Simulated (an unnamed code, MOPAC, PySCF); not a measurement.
Noncovalent pair: H2O (SMILES O) (first 3 atoms) with C2H4 (SMILES C=C); geometry from B3LYP-D3(BJ)/def2-TZVP, rigid monomers moved along the line of their centres of mass till H3···C5 is 2.24 Å.
(charge 0, multiplicity 1):
```xyz
9

O      0.137     0.073    -0.507
H     -0.677     0.522    -0.758
H      0.116     0.040     0.459
C     -0.308    -0.577     2.567
C      0.320     0.590     2.618
H     -1.388    -0.646     2.629
H      0.232    -1.511     2.466
H      1.400     0.659     2.560
H     -0.220     1.524     2.722
```

Monomers are frozen at their geometry in the pair; levels with a basis set take the counterpoise correction. Rows marked so take none.

Cores are frozen in the correlated methods. CBS(a, b) extrapolates the correlation energy as X⁻³ and adds the Hartree–Fock energy of set b. Rows in 3-21G, 6-31G* carry no dispersion term and start afresh at each structure (6-31G* with six Cartesian d functions). MP2/6-31G* freezes PySCF's default core. The state that AM1, PM6 reach isn't checked.

Codes used: unnamed code (Gaussian orbitals); MOPAC for AM1, PM6 (differences of heats of formation); PySCF for 3-21G rows, 6-31G* rows, the dispersion terms. Each number belongs to the level named beside it.

Other levels give for the interaction energy: PBE/def2-TZVPPD -7.6; B3LYP/def2-TZVPPD -3.0; B3LYP-D3(BJ)/def2-TZVPPD -9.0; wB97M-V/def2-TZVPPD -7.9; MP2/CBS(aug-cc-pVDZ, aug-cc-pVTZ) + ΔCCSD(T)/aug-cc-pVDZ -7.2 kJ/mol.

Common cheap choices:

| level | interaction energy (kJ/mol) | less -7.2 (MP2/CBS(aug-cc-pVDZ, aug-cc-pVTZ) + ΔCCSD(T)/aug-cc-pVDZ) |
|---|---|---|
| AM1 | 0.2 | 7.4 |
| PM6 | -1.6 | 5.6 |
| HF/3-21G (no counterpoise) | -4.8 | 2.4 |
| HF/6-31G* (no counterpoise) | -0.7 | 6.6 |
| B3LYP/3-21G (no counterpoise) | -13.1 | -5.9 |
| B3LYP/6-31G* (no counterpoise) | -9.4 | -2.1 |
| M06-2X/6-31G* (no counterpoise) | -12.5 | -5.2 |
| MP2/6-31G* (no counterpoise) | -9.6 | -2.4 |

The unnamed code is an electronic-structure program.
